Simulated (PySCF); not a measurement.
These are PBE-D3(BJ)/def2-TZVP // B3LYP-D3(BJ)/def2-TZVP (PySCF) values and carry that method's errors. Gas-phase values, no solvent. 

Reference species (SMILES): `C=C=CC` (neutral, multiplicity 1).

* **LUMO**: -0.64 eV
* **HOMO**: -6.06 eV

Changed species: `C1=CCC1`.

What does the change do to the LUMO and HOMO?

the LUMO goes up by 0.07 eV, to -0.57 eV; the HOMO stays essentially unchanged.
